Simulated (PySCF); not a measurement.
Isomers of C5H7Cl, mass 102.024 u with the commonest isotopes. Method: PBE0/pcSseg-1 in PySCF (dipole) on a GFN2-xTB geometry, gas phase. One conformer each, none proved a minimum here; rigid rotors.

Task: Order these by out-of-plane moment Σ m c² = (Ia + Ib − Ic)/2, smallest first.
A. 1-chlorobicyclo[1.1.1.]pentane (`ClC12CC(C1)C2`)
B. `[CH2:1]=[CH:2][CH2:3][C:4](=[CH2:5])[Cl:6]` with C1–C2–C3–C4 -119°, C2–C3–C4–C5 109°
C. `[CH2:1]=[C:2]=[CH:3][CH2:4][CH2:5][Cl:6]` with C2–C3–C4–C5 -116°, C3–C4–C5–Cl6 64°
D. `[Cl:1][C:2]1=[CH:3][CH2:4][CH2:5][CH2:6]1` with C2–C3–C4–C5 11°, C3–C4–C5–C6 -18°, C4–C5–C6–C2 17°, Cl1–C2–C6–C5 170° (1-chlorocyclopentene)
E. `[CH3:1][CH2:2][C:3]1=[C:4]([Cl:5])[CH2:6]1` with C1–C2–C3–C4 0°
F. `[Cl:1][CH2:2][C@@H:3]1[CH:4]=[CH:5][CH2:6]1` with Cl1–C2–C3–C4 170°

Result: E (4.79 u·Å²), D (5.35 u·Å²), F (11.34 u·Å²), C (12.52 u·Å²), B (19.05 u·Å²), A (40.08 u·Å²).

Task: Order these by rotational constant C, smallest first.
A. `[Cl:1][C:2]1=[CH:3][CH2:4][CH2:5][CH2:6]1` with C2–C3–C4–C5 11°, C3–C4–C5–C6 -18°, C4–C5–C6–C2 17°, Cl1–C2–C6–C5 170°
B. `[CH2:1]=[C:2]=[CH:3][CH2:4][CH2:5][Cl:6]` with C2–C3–C4–C5 -116°, C3–C4–C5–Cl6 64°
C. `[Cl:1][CH2:2][C@@H:3]1[CH:4]=[CH:5][CH2:6]1` with Cl1–C2–C3–C4 170°
D. 1-chlorobicyclo[1.1.1.]pentane, `ClC12CC(C1)C2`

Result: B (1298 MHz), C (1422 MHz), A (1558 MHz), D (2185 MHz).

Task: Order these by rotational constant B, smallest first.
A. 1-chlorobicyclo[1.1.1.]pentane (`ClC12CC(C1)C2`)
B. `[CH2:1]=[CH:2][CH2:3][C:4](=[CH2:5])[Cl:6]` with C1–C2–C3–C4 -119°, C2–C3–C4–C5 109°
C. `[CH2:1]=[C:2]=[CH:3][CH2:4][CH2:5][Cl:6]` with C2–C3–C4–C5 -116°, C3–C4–C5–Cl6 64°
D. `[Cl:1][C:2]1=[CH:3][CH2:4][CH2:5][CH2:6]1` with C2–C3–C4–C5 11°, C3–C4–C5–C6 -18°, C4–C5–C6–C2 17°, Cl1–C2–C6–C5 170° (1-chlorocyclopentene)
E. `[Cl:1][CH2:2][C@@H:3]1[CH:4]=[CH:5][CH2:6]1` with Cl1–C2–C3–C4 170°

Result: E (1581 MHz), C (1624 MHz), B (1778 MHz), D (1902 MHz), A (2185 MHz).

| SMILES | point group | Ia (u·Å²) | Ib (u·Å²) | Ic (u·Å²) | κ | μa (D) | μb (D) | μc (D) |
| --- | --- | --- | --- | --- | --- | --- | --- | --- |
| ClC[C@@H]1C=CC1 | C1 | 58.47 | 319.71 | 355.50 | -0.96 | 1.87 | 0.78 | 0.26 |
| C=C=CCCCl | C1 | 103.20 | 311.28 | 389.44 | -0.82 | 0.31 | 1.98 | 0.14 |
| ClC12CC(C1)C2 | C3v | 80.19 | 231.28 | 231.31 | -1.00 | 2.23 | 0.00 | 0.00 |
| ClC1=CCCC1 | – | 69.38 | 265.78 | 324.47 | -0.88 | 1.89 | 0.08 | 0.09 |
| C=CCC(=C)Cl | C1 | 103.01 | 284.29 | 349.19 | -0.81 | 1.04 | 1.07 | 0.32 |
| CCC1=C(Cl)C1 | Cs | 110.70 | 282.32 | 383.44 | -0.71 | 1.72 | 0.14 | 0.00 |

Timing: 6 timed runs behind this (PBE0/pcSseg-1 NMR shielding; inputs of 13 atoms) needed 12 to 15 s of wall time each (median 14 s), on one thread of Arm Neoverse V2 or Intel Xeon Platinum 8488C (where recorded). Some hosts were shared with other jobs, which can slow a run.
